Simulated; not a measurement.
Input (RI-MP2/cc-pVQZ): A basis named .json is the Basis Set Exchange file of that set.

Input:
```yaml
crystal:
  periodic: [false, false, false]
  atoms:
    - {symbol: C, position_ang: [-0.02784272, 0.07672693, 0.05477787]}
    - {symbol: C, position_ang: [-0.08889168, 0.83888068, 1.33004228]}
    - {symbol: C, position_ang: [-0.01253030, -0.71527917, 1.30288250]}
    - {symbol: C, position_ang: [0.75721562, 0.00668667, -1.21024639]}
    - {symbol: C, position_ang: [-0.77765176, 0.01327665, -1.22694930]}
    - {symbol: H, position_ang: [0.91531343, 1.23209040, 1.56079430]}
    - {symbol: H, position_ang: [-0.90142096, -1.28826233, 1.58274551]}
    - {symbol: H, position_ang: [0.91258719, -1.26192393, 1.51820960]}
    - {symbol: H, position_ang: [1.25888284, -0.91323288, -1.50845941]}
    - {symbol: H, position_ang: [1.26283121, 0.90616505, -1.55641461]}
    - {symbol: H, position_ang: [-1.27312957, -0.91059355, -1.51956341]}
    - {symbol: H, position_ang: [-1.27685927, 0.91400673, -1.58035391]}
basis:
  gaussian:
    orbitals: cc-pVQZ
    fitting: {mean_field: def2-universal-jkfit, correlation: cc-pVQZ-RIFIT.json}
total_charge: -1
magnetization: {spin_polarized: false}
correlation: {method: mp2, electrons: outside_noble_gas}
```

Output:

```
WARN dft: RAYON_NUM_THREADS=4 ignored (pool sized by the plan → 4); use --threads N
Functional definition: HF
integrals: 0.88 GiB planned
501 factors; integrals over basis functions are off by at most 3.9e0 eV
mean field: 1.92 GiB planned
mean field evaluation 1: about -5257.2425 eV, gradient 3.0e1 eV
mean field evaluation 2: about -5259.8256 eV, gradient 1.2e1 eV
mean field evaluation 4: about -5260.2959 eV, gradient 8.6e-1 eV
mean field evaluation 8: about -5260.3011 eV, gradient 2.0e-6 eV
mean field -5260.30113406 eV, -193.3125011164 hartree, gradient 2.0e-6 eV, S^2 0.000000; 0 other end points of the search recorded, 0 dependent functions left out
5 core orbitals not correlated
1045 factors; their error is unknown
reference -5260.30113406 eV, -193.3125011164 hartree; 14, 14 occupied and 466, 466 virtual orbitals, 1045 factors
second order -24.70664884 eV of doubles, -0.00000000 eV of singles
Total energy: -5285.00778290 eV, -194.2204537146 hartree
```
